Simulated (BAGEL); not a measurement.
**doublet AlH3SO− at 3 levels**

We compute a comparison of 3 runs (UHF/3-21G, ROHF/6-31G*, ROHF/def2-SVPD) of doublet AlH3SO−. 

The results are computed with BAGEL 1.2.2.

2 further runs of the same task are left out: 2 that didn't finish. Runs told in other sessions of the task aren't counted.

### Step 1. Starting point

AlH3SO−: 6 atoms, total charge -1, spin state doublet. As SMILES of the parent species, `[OH][AlH][SH]`. The shape is that of a PBE0-D4/def2-TZVP optimisation. This is one conformer, not always the lowest. That shape belongs to the parent species and isn't relaxed for this state.

Bond lengths: O1–Al2 1.690 Å, Al2–S3 2.186 Å, O1–H4 0.955 Å, Al2–H5 1.569 Å, S3–H6 1.344 Å. Angles: O1–Al2–S3 122.3°, O1–Al2–H5 118.4°, S3–Al2–H5 119.3°, Al2–O1–H4 126.2°, Al2–S3–H6 94.2°.

### Step 2. The energy at UHF/3-21G (density fitting with qzvpp-jkfit) (run 1)

Contents of input.json:

```json
{ "bagel" : [

{
  "title" : "molecule",
  "basis" : "3-21g",
  "df_basis" : "qzvpp-jkfit",
  "angstrom" : true,
  "geometry" : [
    { "atom" : "O", "xyz" : [      -1.108900,      -0.531100,      -0.885000 ] },
    { "atom" : "Al", "xyz" : [       0.267100,       0.390800,      -0.551000 ] },
    { "atom" : "S", "xyz" : [       1.228200,       0.385700,       1.412200 ] },
    { "atom" : "H", "xyz" : [      -1.564400,      -1.105800,      -0.273700 ] },
    { "atom" : "H", "xyz" : [       0.868700,       1.276400,      -1.698100 ] },
    { "atom" : "H", "xyz" : [       0.351400,      -0.480000,       1.949300 ] }
  ]
},

{
  "title" : "uhf",
  "charge" : -1,
  "nopen" : 1
},

{
  "title" : "print",
  "file" : "orbitals.molden",
  "orbitals" : true
}

]}
```

Started as:

```console
$ BAGEL_NUM_THREADS=1 BAGEL input.json > input.out
```

Log:

```text
* using 1 threads per process

  ===============================================================
  ===============================================================

  *** Geometry ***

  { "atom" : "O", "xyz" : [     -2.095517,     -1.003634,     -1.672408 ] },
  { "atom" : "Al", "xyz" : [      0.504746,      0.738505,     -1.041239 ] },
  { "atom" : "S", "xyz" : [      2.320962,      0.728867,      2.668671 ] },
  { "atom" : "H", "xyz" : [     -2.956288,     -2.089659,     -0.517218 ] },
  { "atom" : "H", "xyz" : [      1.641605,      2.412046,     -3.208944 ] },
  { "atom" : "H", "xyz" : [      0.664050,     -0.907069,      3.683643 ] },

  Number of auxiliary basis functions:      387

  Since a DF basis is specified, we compute 2- and 3-index integrals:
    o Being stored without compression. Storage requirement is 0.005 GB

  Number of basis functions:       41
  Number of electrons      :       40

    * METHOD: MOLECULE                             0.08

  *** Open-shell HF ***

  === Nuclear Repulsion ===
   131.6863778771

      * DIIS with orbital gradients will be used.

  === UHF iteration (3-21g) ===
      0       -712.13933426          0.06859195           0.03
      1       -712.25429313          0.04790208           0.03
      2       -712.29421530          0.03245398           0.03
      3       -712.32481659          0.00107036           0.03
      4       -712.32551442          0.00046429           0.03
      5       -712.32581396          0.00030010           0.03
      6       -712.32599282          0.00020168           0.03
      7       -712.32616070          0.00017265           0.03
      8       -712.32617553          0.00018337           0.03
      9       -712.32612438          0.00013119           0.03
[... 16 lines of this table left out ...]
     26       -712.32614545          0.00000001           0.03
     27       -712.32614545          0.00000001           0.03
     28       -712.32614545          0.00000001           0.03
     29       -712.32614545          0.00000001           0.03
    * SCF iteration converged.

    * S^2 (UHF) is 0.7582

    * Permanent dipole moment:
           (    0.394065,     0.381600,    -0.256475) a.u.

    * METHOD: UHF                                  0.99

    * METHOD: PRINT                                0.00

  ===============================================================
```

It took 1.2 s on 1 thread of Arm Neoverse V2, shared host.

### Step 3. A single-point energy at ROHF/6-31G(d) (density fitting with qzvpp-jkfit, spherical functions) (run 2)

input.json: that of step 2 with these lines changed.

```diff
@@ -4,3 +4,3 @@
   "title" : "molecule",
-  "basis" : "3-21g",
+  "basis" : "6-31gs.json",
   "df_basis" : "qzvpp-jkfit",
@@ -17,13 +17,5 @@
 
-{
-  "title" : "uhf",
-  "charge" : -1,
-  "nopen" : 1
-},
+{ "title" : "rohf", "charge" : -1, "nopen" : 1 },
 
-{
-  "title" : "print",
-  "file" : "orbitals.molden",
-  "orbitals" : true
-}
+{ "title" : "print", "file" : "orbitals.molden", "orbitals" : true }
```

The basis set 6-31G* is read from a file made from the Basis Set Exchange's data (not shown).

Started as:

```console
$ BAGEL_NUM_THREADS=1 BAGEL input.json > input.out
```

Log:

```text
* using 1 threads per process

  ===============================================================
  ===============================================================

  *** Geometry ***

  { "atom" : "O", "xyz" : [     -2.095517,     -1.003634,     -1.672408 ] },
  { "atom" : "Al", "xyz" : [      0.504746,      0.738505,     -1.041239 ] },
  { "atom" : "S", "xyz" : [      2.320962,      0.728867,      2.668671 ] },
  { "atom" : "H", "xyz" : [     -2.956288,     -2.089659,     -0.517218 ] },
  { "atom" : "H", "xyz" : [      1.641605,      2.412046,     -3.208944 ] },
  { "atom" : "H", "xyz" : [      0.664050,     -0.907069,      3.683643 ] },

  Number of auxiliary basis functions:      387

  Since a DF basis is specified, we compute 2- and 3-index integrals:
    o Being stored without compression. Storage requirement is 0.010 GB

  Number of basis functions:       56
  Number of electrons      :       40

    * METHOD: MOLECULE                             0.11

  *** Open-shell HF ***

  === Nuclear Repulsion ===
   131.6863778771

      * DIIS with orbital gradients will be used.

  === ROHF iteration (6-31gs.json) ===
      0       -715.75966864          0.05768329           0.05
      1       -715.88848234          0.04542899           0.04
      2       -715.95175397          0.03189102           0.05
      3       -716.01436943          0.00130063           0.05
      4       -716.01534329          0.00044613           0.04
      5       -716.01561184          0.00023483           0.04
      6       -716.01572716          0.00016227           0.04
      7       -716.01584022          0.00012816           0.04
      8       -716.01587756          0.00013132           0.04
      9       -716.01586591          0.00012130           0.04
[... 18 lines of this table left out ...]
     28       -716.01587534          0.00000004           0.04
     29       -716.01587534          0.00000001           0.04
     30       -716.01587534          0.00000001           0.04
     31       -716.01587534          0.00000001           0.04
    * SCF iteration converged.

    * S^2 (ROHF) is 0.7500

    * Permanent dipole moment:
           (   -0.165713,     0.028867,    -0.448343) a.u.

    * METHOD: ROHF                                 1.47

    * METHOD: PRINT                                0.01

  ===============================================================
```

Wall time 1.7 s (1 thread of Arm Neoverse V2, shared host).

### Step 4. A single-point energy at ROHF/def2-SVPD (density fitting with qzvpp-jkfit) (run 3)

Contents of calc.json:

```json
{ "bagel" : [

{
  "title" : "molecule",
  "basis" : "def2-svpd.json",
  "df_basis" : "qzvpp-jkfit",
  "angstrom" : true,
  "geometry" : [
    { "atom" : "O", "xyz" : [   -1.108900,   -0.531100,   -0.885000 ] },
    { "atom" : "Al", "xyz" : [    0.267100,    0.390800,   -0.551000 ] },
    { "atom" : "S", "xyz" : [    1.228200,    0.385700,    1.412200 ] },
    { "atom" : "H", "xyz" : [   -1.564400,   -1.105800,   -0.273700 ] },
    { "atom" : "H", "xyz" : [    0.868700,    1.276400,   -1.698100 ] },
    { "atom" : "H", "xyz" : [    0.351400,   -0.480000,    1.949300 ] }
  ]
},
{ "title" : "rohf", "charge" : -1, "nopen" : 1 },
{ "title" : "print", "file" : "orbitals.molden", "orbitals" : true }

]}
```

The basis set def2-SVPD is read from a file made from the Basis Set Exchange's data (not shown).

Started as:

```console
$ BAGEL_NUM_THREADS=1 BAGEL calc.json > calc.out
```

Log:

```text
* using 1 threads per process

  ===============================================================
  ===============================================================

  *** Geometry ***

  { "atom" : "O", "xyz" : [     -2.095517,     -1.003634,     -1.672408 ] },
  { "atom" : "Al", "xyz" : [      0.504746,      0.738505,     -1.041239 ] },
  { "atom" : "S", "xyz" : [      2.320962,      0.728867,      2.668671 ] },
  { "atom" : "H", "xyz" : [     -2.956288,     -2.089659,     -0.517218 ] },
  { "atom" : "H", "xyz" : [      1.641605,      2.412046,     -3.208944 ] },
  { "atom" : "H", "xyz" : [      0.664050,     -0.907069,      3.683643 ] },

  Number of auxiliary basis functions:      387

  Since a DF basis is specified, we compute 2- and 3-index integrals:
    o Being stored without compression. Storage requirement is 0.030 GB

  Number of basis functions:       98
  Number of electrons      :       40

    * METHOD: MOLECULE                             0.12

  *** Open-shell HF ***

  === Nuclear Repulsion ===
   131.6863778771

      * DIIS with orbital gradients will be used.

  === ROHF iteration (def2-svpd.json) ===
      0       -715.52277877          0.04559941           0.09
      1       -715.65875785          0.04640829           0.09
      2       -715.75171482          0.03042391           0.09
      3       -715.85949129          0.00250007           0.09
      4       -715.86331063          0.00079245           0.09
      5       -715.86455876          0.00039745           0.09
      6       -715.86516773          0.00021265           0.09
      7       -715.86539990          0.00008864           0.09
      8       -715.86542222          0.00003679           0.09
      9       -715.86542546          0.00002002           0.09
     10       -715.86542663          0.00001188           0.09
     11       -715.86542699          0.00000449           0.09
     12       -715.86542697          0.00000242           0.09
     13       -715.86542698          0.00000120           0.09
     14       -715.86542697          0.00000075           0.09
     15       -715.86542698          0.00000039           0.09
     16       -715.86542698          0.00000026           0.09
     17       -715.86542698          0.00000013           0.09
     18       -715.86542698          0.00000006           0.09
     19       -715.86542698          0.00000005           0.09
     20       -715.86542698          0.00000003           0.09
     21       -715.86542698          0.00000002           0.09
     22       -715.86542698          0.00000002           0.09
     23       -715.86542698          0.00000001           0.09
    * SCF iteration converged.

    * S^2 (ROHF) is 0.7500

    * Permanent dipole moment:
           (   -0.688017,    -0.327349,    -0.486772) a.u.

    * METHOD: ROHF                                 2.29

    * METHOD: PRINT                                0.02

  ===============================================================
```

Run time: 2.6 s. Hardware: 1 thread of Arm Neoverse V2, shared host; peak memory 0.11 GiB.

### Step 5. All runs side by side

| run | level | energy (Eh) | ⟨S²⟩ | wall time |
| --- | --- | --- | --- | --- |
| 1 | UHF/3-21G (density fitting with qzvpp-jkfit) | -712.326145 | 0.758 | 1.2 s |
| 2 | ROHF/6-31G* (density fitting with qzvpp-jkfit, spherical functions) | -716.015875 | 0.750 | 1.7 s |
| 3 | ROHF/def2-SVPD (density fitting with qzvpp-jkfit) | -715.865427 | 0.750 | 2.6 s |

### Step 6. Summary of results

| quantity | value |
| --- | --- |
| run 3: total energy | -715.86543 Eh |
| run 3: ⟨S²⟩ | 0.750 |

In words: All runs together took 5.5 s, the longest 2.6 s.
